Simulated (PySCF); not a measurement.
# Worked example: HNB⁺, triplet against HNB, quartet

Geometry (PBE0/def2-TZVP stationary point of a quartet), kept for both states (HNB, quartet: A''; HNB⁺, triplet: A''):

```xyz
3

B     0.0000    0.0798    0.8638
N     0.0000   -0.1176   -0.5879
H     0.0000    0.7790   -1.0947
```

Basis 6-31G; PySCF 2.14.0. Correlated methods freeze the noble-gas cores. Prefix R: restricted or restricted open-shell reference; prefix U: unrestricted.

Full CI is exact within this basis and frozen core; it isn't the basis-set limit. The frozen core follows each run's orbitals, which can shift R against U totals by a few meV.

```
   level  E(HNB, quartet) (hartree)  E(HNB⁺, triplet) (hartree)
    UMP2                 -79.597439                  -79.348083
UCCSD(T)                 -79.617759                  -79.373496
     PBE                 -79.812457                  -79.553696
 wB97M-V                 -79.879399                  -79.625227
 full CI                 -79.618630                  -79.374949
```

Question: Give the vertical gap, HNB⁺ triplet less HNB quartet, at each level in eV (1 hartree = 27.2114 eV), and each error against full CI.

Answer: full CI: (-79.374949 − (-79.618630)) × 27.2114 = 6.631 eV (the reference)
wB97M-V: (-79.625227 − (-79.879399)) × 27.2114 = 6.916 eV, error 0.285 eV
PBE: (-79.553696 − (-79.812457)) × 27.2114 = 7.041 eV, error 0.410 eV
UCCSD(T): (-79.373496 − (-79.617759)) × 27.2114 = 6.647 eV, error 0.016 eV
UMP2: (-79.348083 − (-79.597439)) × 27.2114 = 6.785 eV, error 0.154 eV

Total energies of functionals can't be set beside those of wave-function methods, since they hold the core's correlation and their own absolute errors; only the differences compare.

The set has no polarisation functions, so the order and spacing of states can differ from the basis-set limit.

In so small a basis the reference is far from its limit while semilocal and hybrid functionals are nearer theirs, so the functionals' errors here hold much of the reference's basis and frozen-core error, which can add to them or hide them.

Each level lands on the state that its own search finds. T1 diagnostics of restricted CCSD: 0.024 and 0.045.

Time and hardware: 67 timed runs behind this (inputs of 3 atoms) needed 0.19 s to 24 min of wall time each (median 2.6 s), on one thread of Arm Neoverse N1. Of these: CCSD(T)/6-31G (10 runs), 0.34 to 0.66 s each; CCSDT/6-31G (10 runs), 6.4 to 16 s each. This isn't a like-for-like benchmark. The hosts were shared with other jobs.
